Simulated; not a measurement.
Bulk modulus (GPa) of 27 elemental solids other than molecular ones, computed with HSE06 (PAW) and with PBE0 (PAW). The set holds measured phases with no doubt noted on the run or the magnetic state but for the caveats below. 1 more of the class has both values but isn't in it, for one of these reasons: built or high-temperature cells, doubts on the run or the magnetic state, unlike cells, values of zero, layered or molecular crystals. Solids without a value at one level (not run, failed, or a magnetic order lost), or held back for tests, aren't counted.

All rows, in order of the shift (worked out from unrounded values):

| solid | HSE06 | PBE0 | shift (%) |
|---|---|---|---|
| fcc Sr | 11.5 | 10.7 | -7.1 |
| bcc Ta | 198 | 185 | -6.6 |
| fcc Pt | 277 | 270 | -2.3 |
| fcc Ag | 86.5 | 85.7 | -1.0 |
| bcc Li | 13.4 | 13.3 | -0.3 |
| bcc K | 3.47 | 3.46 | -0.3 |
| bcc Rb | 2.70 | 2.70 | -0.1 |
| bcc Mo | 293 | 292 | -0.1 |
| fcc Ir | 397 | 397 | +0.1 |
| bcc W | 335 | 336 | +0.2 |
| diamond | 470 | 471 | +0.2 |
| bcc Na | 7.53 | 7.55 | +0.3 |
| grey tin (α-Sn) | 43.7 | 43.8 | +0.4 |
| fcc Pd | 175 | 176 | +0.6 |
| fcc Al | 82.6 | 83.2 | +0.8 |
| fcc Au | 146 | 148 | +1.0 |
| bcc Cs | 1.92 | 1.94 | +1.0 |
| diamond-structure Si | 98.3 | 99.4 | +1.1 |
| fcc Cu | 129 | 130 | +1.2 |
| fcc Rh | 291 | 294 | +1.3 |
| bcc V | 207 | 211 | +2.1 |
| bcc Fe | 166 | 170 | +2.1 |
| diamond-structure Ge | 72.5 | 74.1 | +2.2 |
| fcc Pb | 42.2 | 43.5 | +3.3 |
| fcc Ca | 17.3 | 17.9 | +3.8 |
| bcc Ba | 7.98 | 8.45 | +5.8 |
| bcc Nb | 180 | 197 | +9.5 |

The shift from HSE06 to PBE0 has a median of +0.6 %, and eight in ten lie between -1.5 % and +3.5 %; PBE0 is the larger in 19 of 27. Each level is at its own cell, so the shift holds the change of volume too.

The largest shifts, at both ends of the table (fcc Sr, bcc Ta, bcc Ba, bcc Nb), may be partly numerical and shouldn't be read as trends: exact exchange converges slowly with the k-mesh in metals, above all the unscreened exchange of PBE0, and the modulus is a curvature that magnifies small errors in energy. For bcc Ta under PBE0, the fit to energies gives 185 GPa, but a fit to pressures gives 189 GPa. Shifts of about a percent in the other metals may also be within such noise.

The program's runs of these crystals have no spin polarisation, but for bcc Fe. A magnetic state wasn't tried for fcc Pd, bcc V, fcc Pt, fcc Rh with meta-GGA or hybrid levels, which favour moments.

Density-functional runs with spin start from parallel moments for bcc Fe.

Spin–orbit coupling is left out, also for the solids with elements from indium on (bcc Ta, fcc Pt, bcc Ba, grey tin (α-Sn), bcc W, fcc Ir, bcc Cs, fcc Pb, fcc Au); its size isn't shown.

Each level is taken at its own relaxed cell. The program's density-functional and Hartree–Fock values are scalar-relativistic unless marked +SOC, with PAW data made under PBE.
